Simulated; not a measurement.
in.yaml

```yaml
crystal:
  periodic: [false, false, false]
  atoms:
    - {symbol: N, position_ang: [0.000000, 0.000000, 0.973262]}
    - {symbol: C, position_ang: [0.000000, 0.000000, -0.022270]}
    - {symbol: H, position_ang: [0.000000, 0.000000, -0.950992]}
basis:
  gaussian: {orbitals: 6-31G}
magnetization: {spin_polarized: true, initial_magnetization: 0}
hamiltonian: {xc: {name: r2SCAN}}
correlation: {method: ccsdt_q, electrons: outside_noble_gas}
scf: {omitted_lower_state_checks: [cluster_reference]}
```

```sh
$ dft run in.yaml --threads 1 --pin off --events-out ev --progress --plain --max-ram 2393MiB
```

The program prints:

```
these checks for a lower state are left out or cut short: cluster_reference
445 factors; integrals over basis functions are off by at most 3.6e-8 eV
mean field evaluation 1: about -2533.2589 eV, gradient 2.7e1 eV
mean field evaluation 2: about -2533.2551 eV, gradient 2.7e1 eV
mean field evaluation 4: about -2536.0560 eV, gradient 1.1e1 eV
mean field evaluation 8: about -2536.5947 eV, gradient 1.2e-2 eV
mean field -2536.59466301 eV, -93.2181345000 hartree, gradient 1.7e-6 eV, S^2 0.000000; 0 other end points of the search recorded, 0 dependent functions left out
2 core orbitals not correlated: weight in the atoms' cores, before any rotation towards them, 1.000 or more for the frozen orbitals, at most 0.000 for the correlated occupied ones
reference -2523.27849215 eV, -92.7287742468 hartree; 5, 5 occupied and 13, 13 virtual orbitals, 445 factors
second order -4.90892230 eV of doubles, -0.08513349 eV of singles
cycle   1  -4.88626782 eV  change    1.0e-1 eV  update   5.9e-2
cycle   2  -5.12565678 eV  change   -2.4e-1 eV  update   2.2e-2
cycle   3  -5.21947853 eV  change   -9.4e-2 eV  update   9.7e-3
cycle   4  -5.21503308 eV  change    4.4e-3 eV  update   2.5e-3
cycle   5  -5.21272626 eV  change    2.3e-3 eV  update   1.2e-3
cycle   6  -5.21320644 eV  change   -4.8e-4 eV  update   2.7e-4
cycle   7  -5.21336382 eV  change   -1.6e-4 eV  update   1.0e-4
cycle   8  -5.21333672 eV  change    2.7e-5 eV  update   2.5e-5
cycle   9  -5.21332557 eV  change    1.1e-5 eV  update   7.6e-6
cycle  10  -5.21332595 eV  change   -3.8e-7 eV  update   1.8e-6
cycle  11  -5.21332613 eV  change   -1.8e-7 eV  update   6.0e-7
perturbative correction -0.02234123 eV, -0.0008210252 hartree
Total energy: -2528.51415951 eV, -92.9211814736 hartree
Checks for a lower state left out: cluster_reference
```

Ran on 1 thread of Arm Neoverse V1, shared host: 4.3 s wall, 0.13 GiB peak host memory.
